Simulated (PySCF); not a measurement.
# One shape, several levels: C3H5Cl (SMILES C/C=C/Cl)

We compute a comparison of 6 runs (HF/STO-3G, HF/3-21G, B3LYP/6-31G*, PBE/def2-SVP, MP2/cc-pVDZ) of C3H5Cl. The job is set up through a Python script.

The calculation is run with PySCF 2.14.0.

### Step 1. The system as given

The species is C3H5Cl (9 atoms), meant as a singlet with charge 0. As SMILES, `C/C=C/Cl`. The shape is that of a PBE0-D4/def2-TZVP optimisation.

Bond lengths: C1–C2 1.489 Å, C2–C3 1.323 Å, C3–Cl4 1.723 Å, C1–H5 1.094 Å, C1–H6 1.091 Å, C1–H7 1.094 Å, C2–H8 1.086 Å, C3–H9 1.083 Å. Some angles: C1–C2–C3 123.3°, C2–C3–Cl4 123.4°, C1–C2–H8 117.8°, C3–C2–H8 118.8°, C2–C1–H5 110.9°, C2–C1–H6 111.7°, C2–C1–H7 110.9°, C2–C3–H9 123.5°, Cl4–C3–H9 113.2°, H5–C1–H6 108.2°.

### Step 2. Energy and forces at HF/STO-3G (run 1)

input.py reads:

```python
# C/C=C/Cl
from pyscf import gto

mol = gto.M(
    atom='''
C        0.174030       1.081720      -0.481760
C        0.079560      -0.394680      -0.311190
C       -0.271700      -0.974230       0.824660
Cl      -0.380880      -2.682470       1.023190
H       -0.499480       1.426620      -1.272190
H       -0.080490       1.611010       0.438130
H        1.185800       1.376040      -0.776810
H        0.312930      -1.019920      -1.168380
H       -0.519780      -0.424080       1.724330
''',
    verbose=4,
    basis='sto-3g',
    max_memory=1860,
)

hf = mol.RHF()
hf.conv_tol = 1e-10
hf.kernel()
if not hf.converged:
    hf = hf.newton().run(hf.mo_coeff, hf.mo_occ)

e_final = hf.e_tot
print('E = %.10f Eh' % e_final)
grad = hf.nuc_grad_method().kernel()
hf.analyze()
```

The run is started by

```bash
$ OMP_NUM_THREADS=1 python input.py
```

Log:

```text
PySCF version 2.14.0

[... 79 lines left out ...]
One-electron Energy =                -1067.298146816026247
[... 5 lines left out ...]
MO #1   energy= -103.702475961417  occ= 2
[... 3 lines left out ...]
MO #5   energy= -10.3842210698492  occ= 2
[... 3 lines left out ...]
MO #9   energy= -1.09658890942014  occ= 2
[... 3 lines left out ...]
MO #13  energy= -0.594521988832644 occ= 2
[... 3 lines left out ...]
MO #17  energy= -0.463742124683162 occ= 2
[... 3 lines left out ...]
MO #21  energy= 0.288830801958863  occ= 0
[... 3 lines left out ...]
MO #25  energy= 0.69776609258728   occ= 0
[... 3 lines left out ...]
MO #29  energy= 1.00067939917859   occ= 0
[... 2 lines left out ...]
pop of  0 C 1s            1.99978
pop of  0 C 2s            1.00816
pop of  0 C 2px           1.05057
pop of  0 C 2py           0.98763
pop of  0 C 2pz           1.05242
pop of  1 C 1s            1.99983
pop of  1 C 2s            1.02789
pop of  1 C 2px           0.97017
pop of  1 C 2py           0.99929
pop of  1 C 2pz           1.01658
pop of  2 C 1s            1.99984
pop of  2 C 2s            1.05294
pop of  2 C 2px           1.08305
pop of  2 C 2py           0.83995
pop of  2 C 2pz           1.04965
pop of  3 Cl 1s           2.00000
pop of  3 Cl 2s           1.99992
pop of  3 Cl 3s           1.90169
pop of  3 Cl 2px          1.99998
pop of  3 Cl 2py          1.99966
pop of  3 Cl 2pz          1.99999
pop of  3 Cl 3px          1.95923
pop of  3 Cl 3py          1.26770
pop of  3 Cl 3pz          1.97557
pop of  4 H 1s            0.95360
pop of  5 H 1s            0.95696
pop of  6 H 1s            0.95360
pop of  7 H 1s            0.94992
pop of  8 H 1s            0.94440
 ** Mulliken atomic charges  **
charge of    0C =     -0.09856
charge of    1C =     -0.01376
charge of    2C =     -0.02544
charge of    3Cl =     -0.10376
charge of    4H =      0.04640
charge of    5H =      0.04304
charge of    6H =      0.04640
charge of    7H =      0.05008
charge of    8H =      0.05560
Dipole moment(X, Y, Z, Debye):  0.25999,  2.32722, -0.64822
```

It took 2.1 s on 1 thread of Arm Neoverse N1, shared host; peak memory 0.12 GiB.

### Step 3. Energy and gradient at HF/3-21G (run 2)

job.py reads:

```python
from pyscf import gto

mol = gto.M(
    atom=[
    ('C', (0.174030, 1.081720, -0.481760)),
    ('C', (0.079560, -0.394680, -0.311190)),
    ('C', (-0.271700, -0.974230, 0.824660)),
    ('Cl', (-0.380880, -2.682470, 1.023190)),
    ('H', (-0.499480, 1.426620, -1.272190)),
    ('H', (-0.080490, 1.611010, 0.438130)),
    ('H', (1.185800, 1.376040, -0.776810)),
    ('H', (0.312930, -1.019920, -1.168380)),
    ('H', (-0.519780, -0.424080, 1.724330)),
],
    verbose=4,
    max_memory=1860,
    basis='3-21g',
)

hf = mol.RHF()
hf.conv_tol = 1e-10
hf.kernel()
if not hf.converged:
    hf = hf.newton().run(hf.mo_coeff, hf.mo_occ)

energy = hf.e_tot
print('E(%s) = %.9f' % ('HF', energy))
grad = hf.nuc_grad_method().kernel()
hf.analyze()
```

The run is started by

```bash
$ OMP_NUM_THREADS=1 python job.py
```

Log:

```text
PySCF version 2.14.0

[... 79 lines left out ...]
Total Energy =                        -573.133438039871976
[... 4 lines left out ...]
DFT Exchange-Correlation Energy =      -44.767166773262488
[... 6 lines left out ...]
MO #5   energy= -10.4952867501683  occ= 2
[... 4 lines left out ...]
MO #10  energy= -1.06330495534375  occ= 2
[... 4 lines left out ...]
MO #15  energy= -0.587610916401977 occ= 2
[... 4 lines left out ...]
MO #20  energy= -0.358596168362949 occ= 2
[... 4 lines left out ...]
MO #25  energy= 0.337314540460455  occ= 0
[... 4 lines left out ...]
MO #30  energy= 0.731202024832646  occ= 0
[... 4 lines left out ...]
MO #35  energy= 0.934712727168334  occ= 0
[... 4 lines left out ...]
MO #40  energy= 1.17831946555687   occ= 0
[... 4 lines left out ...]
MO #45  energy= 1.35785584791418   occ= 0
[... 4 lines left out ...]
MO #50  energy= 2.1900453147163    occ= 0
[... 23 lines left out ...]
pop of  2 C 2px           1.09888
pop of  2 C 2py           0.88371
pop of  2 C 2pz           1.12089
pop of  2 C 3px           0.00355
pop of  2 C 3py           0.00371
pop of  2 C 3pz           0.00622
pop of  3 Cl 1s           2.00000
pop of  3 Cl 2s           1.99986
pop of  3 Cl 3s           1.86470
pop of  3 Cl 4s           0.00646
pop of  3 Cl 2px          1.99996
pop of  3 Cl 2py          1.99986
pop of  3 Cl 2pz          1.99995
pop of  3 Cl 3px          1.95405
pop of  3 Cl 3py          1.27467
pop of  3 Cl 3pz          1.97077
pop of  3 Cl 4px          0.00108
pop of  3 Cl 4py          0.00768
pop of  3 Cl 4pz          0.00243
pop of  4 H 1s            0.88769
pop of  4 H 2s            0.00923
pop of  5 H 1s            0.89373
pop of  5 H 2s            0.00913
pop of  6 H 1s            0.88769
pop of  6 H 2s            0.00923
pop of  7 H 1s            0.87677
pop of  7 H 2s            0.01163
pop of  8 H 1s            0.86415
pop of  8 H 2s            0.01255
 ** Mulliken atomic charges  **
charge of    0C =     -0.25981
charge of    1C =     -0.07351
charge of    2C =     -0.12341
charge of    3Cl =     -0.08147
charge of    4H =      0.10308
charge of    5H =      0.09714
charge of    6H =      0.10308
charge of    7H =      0.11160
charge of    8H =      0.12330
Dipole moment(X, Y, Z, Debye):  0.28897,  2.42394, -0.73636
```

It took 2.2 s on 1 thread of Arm Neoverse N1, shared host; peak memory 0.12 GiB.

Runs 3 to 4 aren't shown in full; the table further down has their settings and results.

### Step 4. Energy and forces at PBE/def2-SVP (run 5)

job.py reads:

```python
import pyscf.grad
from pyscf import gto, dft

mol = gto.Mole()
mol.atom = [
    ('C', (0.174030, 1.081720, -0.481760)),
    ('C', (0.079560, -0.394680, -0.311190)),
    ('C', (-0.271700, -0.974230, 0.824660)),
    ('Cl', (-0.380880, -2.682470, 1.023190)),
    ('H', (-0.499480, 1.426620, -1.272190)),
    ('H', (-0.080490, 1.611010, 0.438130)),
    ('H', (1.185800, 1.376040, -0.776810)),
    ('H', (0.312930, -1.019920, -1.168380)),
    ('H', (-0.519780, -0.424080, 1.724330)),
]
mol.max_memory = 1860
mol.spin = 0
mol.basis = 'def2-svp'
mol.charge = 0
mol.verbose = 3
mol.build()

mf = dft.RKS(mol)
mf.xc = 'pbe'
mf.grids.level = 5
mf.conv_tol = 1e-10
mf.kernel()
if not mf.converged:
    mf = mf.newton().run(mf.mo_coeff, mf.mo_occ)

etot = mf.e_tot
print('E = %.10f Eh' % etot)
grad = mf.Gradients().kernel()
mf.analyze()
```

The run is started by

```bash
$ OMP_NUM_THREADS=1 python job.py
```

Log:

```text
converged SCF energy = -576.920552491507
[... 14 lines left out ...]
MO #5   energy= -9.16955593542976  occ= 2
[... 7 lines left out ...]
MO #13  energy= -0.42423826325633  occ= 2
[... 7 lines left out ...]
MO #21  energy= -0.0243916395402985 occ= 0
[... 7 lines left out ...]
MO #29  energy= 0.303578510552584  occ= 0
[... 7 lines left out ...]
MO #37  energy= 0.530567026277065  occ= 0
[... 7 lines left out ...]
MO #45  energy= 0.692442087005449  occ= 0
[... 7 lines left out ...]
MO #53  energy= 0.999433422912352  occ= 0
[... 7 lines left out ...]
MO #61  energy= 1.54387347246857   occ= 0
[... 7 lines left out ...]
MO #69  energy= 1.84659490542866   occ= 0
[... 7 lines left out ...]
MO #77  energy= 2.37022604892648   occ= 0
[... 7 lines left out ...]
MO #85  energy= 3.11087001913733   occ= 0
[... 10 lines left out ...]
Dipole moment(X, Y, Z, Debye):  0.17760,  1.57948, -0.44319
```

It took 41 s on 1 thread of Arm Neoverse N1, shared host; peak memory 0.83 GiB.

### Step 5. Energy and forces at MP2/cc-pVDZ (run 6)

job.py reads:

```python
# C/C=C/Cl
from pyscf import gto, mp

molecule = gto.M(
    atom='''
C      0.174030     1.081720    -0.481760
C      0.079560    -0.394680    -0.311190
C     -0.271700    -0.974230     0.824660
Cl    -0.380880    -2.682470     1.023190
H     -0.499480     1.426620    -1.272190
H     -0.080490     1.611010     0.438130
H      1.185800     1.376040    -0.776810
H      0.312930    -1.019920    -1.168380
H     -0.519780    -0.424080     1.724330
''',
    max_memory=1860,
    verbose=4,
    basis='cc-pvdz',
)

mf = molecule.RHF()
mf.conv_tol = 1e-10
mf.kernel()
if not mf.converged:
    mf = mf.newton().run(mf.mo_coeff, mf.mo_occ)

pt = mp.MP2(mf, frozen=8).run()
e_tot = pt.e_tot
print('Final energy', e_tot)
grad = pt.nuc_grad_method().kernel()
mf.analyze()
```

The run is started by

```bash
$ OMP_NUM_THREADS=1 python job.py
```

Log:

```text
PySCF version 2.14.0

[... 88 lines left out ...]
One-electron Energy =                -1074.016410513482015
[... 9 lines left out ...]
MO #5   energy= -10.554295358192   occ= 2
[... 7 lines left out ...]
MO #13  energy= -0.634345487972543 occ= 2
[... 7 lines left out ...]
MO #21  energy= 0.161399370711517  occ= 0
[... 7 lines left out ...]
MO #29  energy= 0.469216008355663  occ= 0
[... 7 lines left out ...]
MO #37  energy= 0.758733968783514  occ= 0
[... 7 lines left out ...]
MO #45  energy= 0.936234955728442  occ= 0
[... 7 lines left out ...]
MO #53  energy= 1.26201371482255   occ= 0
[... 7 lines left out ...]
MO #61  energy= 1.67526382938544   occ= 0
[... 7 lines left out ...]
MO #69  energy= 1.99270931877993   occ= 0
[... 7 lines left out ...]
MO #77  energy= 2.48395056338804   occ= 0
[... 7 lines left out ...]
MO #85  energy= 3.19944991553879   occ= 0
[... 58 lines left out ...]
pop of  3 Cl 3dyz         0.00177
pop of  3 Cl 3dz^2        0.00312
pop of  3 Cl 3dxz         0.00008
pop of  3 Cl 3dx2-y2      0.00890
pop of  4 H 1s            0.89578
pop of  4 H 2s            0.00827
pop of  4 H 2px           0.00073
pop of  4 H 2py           0.00030
pop of  4 H 2pz           0.00099
pop of  5 H 1s            0.90165
pop of  5 H 2s            0.00810
pop of  5 H 2px           0.00013
pop of  5 H 2py           0.00066
pop of  5 H 2pz           0.00128
pop of  6 H 1s            0.89578
pop of  6 H 2s            0.00827
pop of  6 H 2px           0.00162
pop of  6 H 2py           0.00024
pop of  6 H 2pz           0.00016
pop of  7 H 1s            0.88512
pop of  7 H 2s            0.01086
pop of  7 H 2px           0.00027
pop of  7 H 2py           0.00100
pop of  7 H 2pz           0.00139
pop of  8 H 1s            0.87527
pop of  8 H 2s            0.01157
pop of  8 H 2px           0.00032
pop of  8 H 2py           0.00081
pop of  8 H 2pz           0.00169
 ** Mulliken atomic charges  **
charge of    0C =     -0.23947
charge of    1C =     -0.06833
charge of    2C =     -0.08784
charge of    3Cl =     -0.09209
charge of    4H =      0.09393
charge of    5H =      0.08817
charge of    6H =      0.09394
charge of    7H =      0.10137
charge of    8H =      0.11033
Dipole moment(X, Y, Z, Debye):  0.23751,  2.05218, -0.59909
```

Wall time 16 s (1 thread of Arm Neoverse N1, shared host); peak memory 0.5 GiB.

### Step 6. All runs side by side

| run | level | integration grid | Cartesian functions | energy (Eh) | dipole moment (D) of the reference | HOMO energy (eV) | LUMO energy (eV) | wall time |
| --- | --- | --- | --- | --- | --- | --- | --- | --- |
| 1 | HF/STO-3G | – | no | -569.662664 | 2.43 | -8.41 | 7.86 | 2.1 s |
| 2 | HF/3-21G | – | no | -573.133438 | 2.55 | -9.76 | 4.53 | 2.2 s |
| 3 | B3LYP/6-31G* (spherical functions) | 5 | no | -577.498905 | 1.97 | -6.69 | 0.32 | 35 s |
| 4 | B3LYP/6-31G* (Cartesian functions) | 5 | yes | -577.504641 | 1.97 | -6.69 | 0.32 | 35 s |
| 5 | PBE/def2-SVP | 5 | no | -576.920552 | 1.65 | -5.78 | -0.66 | 41 s |
| 6 | MP2/cc-pVDZ | – | no | -576.551253 | 2.15 | -9.61 | 4.39 | 16 s |

### Step 7. Summary of results

| quantity | value |
| --- | --- |
| run 6: total energy | -576.55125 Eh |
| run 6: dipole moment (Hartree–Fock density) | 2.15 D |
| run 6: HOMO energy (Hartree–Fock orbitals) | -9.61 eV |
| run 6: LUMO energy (Hartree–Fock orbitals) | 4.39 eV |
| run 6: HOMO–LUMO gap (Hartree–Fock orbitals) | 14.00 eV |
| run 6: correlation energy (8 core orbitals frozen) | -546.9 mEh |
| run 6: largest force on an atom | 0.991 eV/Å |

In words: Over runs 1, 2, 3, 4, 5 the dipole moment (its size) runs from 1.65 D (PBE/def2-SVP) to 2.55 D (HF/3-21G). The two ends differ in method and basis. Over runs 1, 2, 3, 4, 5 the HOMO–LUMO gap runs from 5.12 eV (PBE/def2-SVP) to 16.27 eV (HF/STO-3G). Totals of different functionals can't be ranked against each other. In run 1 the basis is minimal, so the values are rough. All runs together took 2.2 min, the longest 41 s.
